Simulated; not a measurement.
# C2H3O with multiplicity 2: two geometries relaxed

Are the two ends of the shift of H4 from C1 to C2 separate minima, and which lies lower? Each is relaxed from a guess. SMILES of the start: C=C[O].

Program: an electronic-structure code. Level of theory: UKS PBE-D4/cc-pVDZ. These are calculated values, not measurements.

### 1 The system as given

Bond lengths: C1–C2 1.288 Å, C2–O3 1.235 Å, C1–H4 1.035 Å, C1–H5 1.139 Å, C2–H6 1.110 Å. Angles: C1–C2–O3 128.0°, C1–C2–H6 114.1°, O3–C2–H6 117.9°, C2–C1–H4 123.2°, C2–C1–H5 121.2°, H4–C1–H5 115.7°.

As a file:

```xyz
6

C    -0.4861    0.0204   -0.4367
C     0.4791   -0.0893    0.4096
O     0.9963   -1.1236    0.8422
H    -0.9470   -0.7941   -0.8782
H    -0.8841    1.0417   -0.7477
H     0.8839    0.8809    0.7645
```

### 2 Relaxing end A

The input, input.yaml:

```yaml
crystal:
  periodic: [false, false, false]
  atoms:
    - { symbol: C, position_ang: [-0.4861, 0.0204, -0.4367] }
    - { symbol: C, position_ang: [0.4791, -0.0893, 0.4096] }
    - { symbol: O, position_ang: [0.9963, -1.1236, 0.8422] }
    - { symbol: H, position_ang: [-0.947, -0.7941, -0.8782] }
    - { symbol: H, position_ang: [-0.8841, 1.0417, -0.7477] }
    - { symbol: H, position_ang: [0.8839, 0.8809, 0.7645] }
magnetization:
  spin_polarized: true
  initial_magnetization: 1
basis:
  gaussian: { orbitals: cc-pVDZ }
hamiltonian:
  xc: pbe
  dispersion: d4
relax:
  f_tol: 0.02
  max_steps: 50
```

Run with:

```
> dft run input.yaml --threads 1 --pin off --max-ram 2048MiB --backend cpu --events-out ev --progress --plain --runs-dir out
```

Standard output, cut to the lines that bear on the results:

```text
Warning: RAYON_NUM_THREADS=1 ignored (pool sized by the plan → 1); use --threads N
[...]
Functional definition: PBE
[...]
669 factors; their error is unknown
[...]
mean field -4162.59591457 eV, -152.9725783516 hartree, gradient 7.7e-6 eV, S^2 0.758799; 3 other end points of the search recorded, 0 dependent functions left out
[...]
reference -4162.59593547 eV, -152.9725791198 hartree; 12, 11 occupied and 45, 46 virtual orbitals, 669 factors
relax step   1: F+E_penalty+E_count = -4162.66067607 eV  Δ(F+E_penalty+E_count) = +0.000e0 eV  max|allowed force component| = 4.992e0 eV/Å  Δτ_max = 0.0000 Å  (70 SCF iters, accepted)
[...]
relax step   5: F+E_penalty+E_count = -4163.29165866 eV  Δ(F+E_penalty+E_count) = +1.065e-5 eV  max|allowed force component| = 8.546e-2 eV/Å  Δτ_max = 0.0065 Å  (26 SCF iters, rejected (line search))
[...]
relax step   6: F+E_penalty+E_count = -4163.29195955 eV  Δ(F+E_penalty+E_count) = -2.902e-4 eV  max|allowed force component| = 1.824e-2 eV/Å  Δτ_max = 0.0032 Å  (26 SCF iters, accepted)
669 factors; their error is unknown
[...]
mean field -4163.22782782 eV, -152.9958007350 hartree, gradient 2.3e-5 eV, S^2 0.758880; 4 other end points of the search recorded, 0 dependent functions left out
[...]
reference -4163.22784893 eV, -152.9958015111 hartree; 12, 11 occupied and 45, 46 virtual orbitals, 669 factors
Total energy: -4163.29198066 eV, -152.9981583087 hartree
Atom 0 at    -0.539839     0.057872    -0.484767 Å, force     0.014141    -0.009905     0.012427 eV/Å
Atom 1 at     0.536956    -0.061239     0.454710 Å, force    -0.003231    -0.018238    -0.002244 eV/Å
Atom 2 at     0.997579    -1.154346     0.831668 Å, force    -0.008740     0.009097    -0.007916 eV/Å
Atom 3 at    -0.988114    -0.858384    -0.899103 Å, force    -0.001536    -0.001986    -0.001553 eV/Å
Atom 4 at    -0.921334     1.042855    -0.794498 Å, force    -0.008705     0.008535    -0.007714 eV/Å
Atom 5 at     0.956852     0.909241     0.845690 Å, force     0.008071     0.012497     0.007000 eV/Å
Dipole moment:    -0.286666     0.368274    -0.242002 e Å
```

Wall time 12 s (1 thread of Arm Neoverse V2, shared host); peak memory 0.12 GiB.

The steps of the relaxation:

```tsv
step	energy from step 1 (eV)	largest force component (eV/Å)
1	0.0000	4.9923
2	-0.5476	1.7315
3	-0.5976	1.1917
4	-0.6310	0.1348
5x	-0.6310	0.0855
6	-0.6313	0.0182
```

Step 1 is the start. 1 step was tried and not accepted (marked x).

After: Bond lengths: C1–C2 1.434 Å, C2–O3 1.245 Å, C1–H4 1.101 Å, C1–H5 1.101 Å, C2–H6 1.127 Å. Angles: C1–C2–O3 123.3°, C1–C2–H6 115.8°, O3–C2–H6 120.9°, C2–C1–H4 118.9°, C2–C1–H5 121.3°, H4–C1–H5 119.8°.

### 3 Relaxing end B

The second end starts from a geometry with the move made by hand.

input.yaml, as its differences from that of step 2:

```diff
@@ -6,3 +6,3 @@
     - { symbol: O, position_ang: [0.9963, -1.1236, 0.8422] }
-    - { symbol: H, position_ang: [-0.947, -0.7941, -0.8782] }
+    - { symbol: H, position_ang: [-0.01965, -0.99781, 0.07204] }
     - { symbol: H, position_ang: [-0.8841, 1.0417, -0.7477] }
@@ -20 +20,3 @@
   max_steps: 50
+output:
+  orbitals: {}
```

Run with:

```
> dft run input.yaml --threads 1 --pin off --max-ram 2048MiB --backend cpu --events-out ev --progress --plain --runs-dir out
```

Standard output, cut to the lines that bear on the results:

```text
Warning: RAYON_NUM_THREADS=1 ignored (pool sized by the plan → 1); use --threads N
[...]
[... 1 set-up line as earlier in the session ...]
[...]
669 factors; their error is unknown
[...]
mean field -4157.79351032 eV, -152.7960932505 hartree, gradient 1.6e-5 eV, S^2 0.755129; 3 other end points of the search recorded, 0 dependent functions left out
[...]
reference -4157.79353199 eV, -152.7960940469 hartree; 12, 11 occupied and 45, 46 virtual orbitals, 669 factors
relax step   1: F+E_penalty+E_count = -4157.85386294 eV  Δ(F+E_penalty+E_count) = +0.000e0 eV  max|allowed force component| = 1.138e1 eV/Å  Δτ_max = 0.0000 Å  (76 SCF iters, accepted)
[...]
relax step   3: F+E_penalty+E_count = -4161.23972606 eV  Δ(F+E_penalty+E_count) = -1.619e0 eV  max|allowed force component| = 2.399e0 eV/Å  Δτ_max = 0.1953 Å  (37 SCF iters, accepted)
[...]
669 factors; their error is unknown
[...]
mean field -4163.22784798 eV, -152.9958014759 hartree, gradient 1.4e-5 eV, S^2 0.758882; 2 other end points of the search recorded, 0 dependent functions left out
[...]
reference -4163.22786959 eV, -152.9958022700 hartree; 12, 11 occupied and 45, 46 virtual orbitals, 669 factors
Total energy: -4163.29200354 eV, -152.9981591494 hartree
Atom 0 at    -0.402902    -0.090580    -0.307671 Å, force    -0.003274     0.000284    -0.004171 eV/Å
Atom 1 at     0.706908     0.016366     0.593578 Å, force     0.007472    -0.002164     0.004642 eV/Å
Atom 2 at     1.280608    -0.970457     1.089584 Å, force    -0.002665     0.002630    -0.001415 eV/Å
Atom 3 at    -0.772025    -1.091693    -0.579479 Å, force     0.000410    -0.000857     0.001002 eV/Å
Atom 4 at    -0.887185     0.803850    -0.729490 Å, force    -0.000587     0.000961     0.000374 eV/Å
Atom 5 at     1.044046     1.064804     0.837418 Å, force    -0.001357    -0.000854    -0.000432 eV/Å
Dipole moment:    -0.327316     0.304843    -0.275687 e Å
```

Run time: 19 s. Hardware: 1 thread of Arm Neoverse V2, shared host; peak memory 0.12 GiB.

Step by step:

```tsv
step	energy from step 1 (eV)	largest force component (eV/Å)
1	0.0000	11.3801
2	-1.7666	6.6298
3	-3.3859	2.3989
4	-4.1688	2.8857
5	-4.8749	2.4193
6	-5.2777	0.9570
7	-5.3732	0.9080
8	-5.4309	0.4010
9	-5.4378	0.0675
10	-5.4381	0.0297
11	-5.4381	0.0075
```

Step 1 is the start.

After: Bond lengths: C1–C2 1.434 Å, C2–O3 1.245 Å, C1–H4 1.101 Å, C1–H5 1.101 Å, C2–H6 1.128 Å. Angles: C1–C2–O3 123.2°, C1–C2–H6 115.9°, O3–C2–H6 120.9°, C2–C1–H4 118.9°, C2–C1–H5 121.4°, H4–C1–H5 119.8°.

Pairs that crossed the distance rule for bonds on the way: moved apart C2–H4.

### 4 Results

```
                           quantity                     value
                              end A   4 moves, 0.631 eV lower
                              end B  10 moves, 5.438 eV lower
largest difference between the ends                    0.00 Å
            end B relative to end A                 -0.000 eV
```

What this shows: Both starts fell into the same minimum (no atom differs by more than 0.00 Å), so from this start no second minimum was found and no band was run; another arrangement could still be one.
